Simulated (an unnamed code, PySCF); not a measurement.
Wanted: the gas-phase enthalpy of formation of N=C=O [isocyanic acid] at 298 K. Reaction (SMILES): N=C=O [isocyanic acid] + C (CH4) -> C=N (CH3N) + C=O (CH2O); bond separation energy.

Structures are relaxed separately at B3LYP-D3(BJ)/def2-TZVP in the unnamed code. Valence correlation only, unless marked. UHF or UKS for open shells. No spin-orbit coupling. No relativistic terms. CBS marks a two-point X^-3 extrapolation of the correlation energy; Hartree-Fock from the larger set. Thermal terms are rigid-rotor harmonic-oscillator values from B3LYP-D3(BJ) frequencies (PySCF) at 298.15 K and 1 atm. 1 Eh = 627.5095 kcal/mol. PBE is always shown; the other two functionals were drawn at random. The atomisation route leaves out scalar relativity and anharmonic zero-point terms, the atoms' spin-orbit terms, and in the frozen-core level the core correlation. Atomic data: G2/97 table in ASE.

Tabulated enthalpies of formation of the partners: C (CH4) -17.8 kcal/mol, ATcT 1.112; C=N (CH3N) 21.2 kcal/mol, ATcT 1.112; C=O (CH2O) -26.1 kcal/mol, ATcT 1.112.

```json
[
 {"level": "PBE/def2-TZVPD (unnamed code)", "computed ΔH of the reaction (kcal/mol)": "46.5", "ΔHf by atomisation and measured atoms (kcal/mol)": "-58.0"},
 {"level": "r2SCAN-D4/def2-TZVPD (unnamed code + dftd4)", "computed ΔH of the reaction (kcal/mol)": "48.6", "ΔHf by atomisation and measured atoms (kcal/mol)": "-32.8"},
 {"level": "B3LYP-D3(BJ)/def2-TZVPD (unnamed code + dftd3)", "computed ΔH of the reaction (kcal/mol)": "43.4", "ΔHf by atomisation and measured atoms (kcal/mol)": "-33.2"},
 {"level": "CCSD(T)/CBS(cc-pVTZ,cc-pVQZ) (unnamed code)", "computed ΔH of the reaction (kcal/mol)": "41.1", "ΔHf by atomisation and measured atoms (kcal/mol)": "-26.5"}
]
```

Task: Derive ΔHf from the reaction at each level, and compare how far the levels part by the two routes.

Result: 
The partners sum to 12.9 kcal/mol (products minus other reactants), so ΔHf = (12.9 - ΔH):
- PBE/def2-TZVPD: -33.6
- r2SCAN-D4/def2-TZVPD: -35.7
- B3LYP-D3(BJ)/def2-TZVPD: -30.5
- CCSD(T)/CBS(cc-pVTZ,cc-pVQZ): -28.2
All levels span 7.5 kcal/mol by the reaction and 31.5 by atomisation; without PBE they span 7.5 and 6.7.
